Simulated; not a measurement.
Born–Oppenheimer molecular dynamics of ClH + H3N (6 atoms, charge 0, multiplicity 1). It goes on from the last frame of an earlier run, with new velocities.

These are results of UKS B3LYP-D4/def2-SVP, not measurements.

```
ensemble        : NVT, Nosé–Hoover chain
time step       : 3 fs
steps asked     : 40
set temperature : 1500 K
thermostat      : time constant 100 fs, chain length 3 (defaults)
seed            : 97605
```

First frame:

```xyz
6
Properties=species:S:1:pos:R:3
N 0.001 -0.014 -0.731
H -0.187 0.909 -1.194
H 0.884 -0.391 -1.134
H -0.788 -0.561 -1.114
Cl 0.018 0.047 2.528
H -0.016 0.032 1.190
```

Q: What does the run give?

A: The run went to its last step.

```
steps done                                               : 40
time covered                                             : 120 fs
mean temperature over the second half                    : 8615 K
spread of the potential energy over the second half      : 0.9 meV per atom
mean potential energy of the second half above the start : 2203.9 meV per atom
```

The conserved energy changed by up to 91000 meV per atom, so the integration failed: the time step of 3 fs is too long for the fastest motions that this run met, and the later frames carry no physical meaning.

Q: What happens to the structure?

A: Parted: N1–H2 1.05 → 38.68 Å, N1–H3 1.04 → 28.82 Å, N1–H4 1.03 → 22.93 Å. It ends as ClH + H + H + H + N. Pairs count as bonded within 1.25 times the sum of covalent radii (0.12 Å more for H–H). The details hang on the random start.

Q: How do temperature and energy run in time?

A: 
| time (fs) | T (K) | potential energy less start (eV) | conserved less start (meV/atom) |
| --- | --- | --- | --- |
| 0.0 | 1500 | 0.000 | 0.00 |
| 9.0 | 2180 | 2.109 | 409.96 |
| 18.0 | 534782 | 9.541 | 66350.63 |
| 27.0 | 122016 | 9.688 | 66398.16 |
| 36.0 | 36106 | 10.121 | 66466.23 |
| 45.0 | 15360 | 9.581 | 66561.64 |
| 54.0 | 135036 | 13.195 | 90767.86 |
| 63.0 | 34371 | 13.214 | 90768.05 |
| 72.0 | 12226 | 13.221 | 90768.09 |
| 81.0 | 5316 | 13.225 | 90768.02 |
| 90.0 | 2639 | 13.226 | 90767.92 |
| 99.0 | 1439 | 13.227 | 90767.84 |
| 108.0 | 843 | 13.227 | 90767.79 |
| 117.0 | 522 | 13.228 | 90767.78 |

Time of the run: 74 s on 1 thread of Intel(R) Xeon(R) Platinum 8488C (Sapphire Rapids) (shared host), peak memory 0.14 GiB.
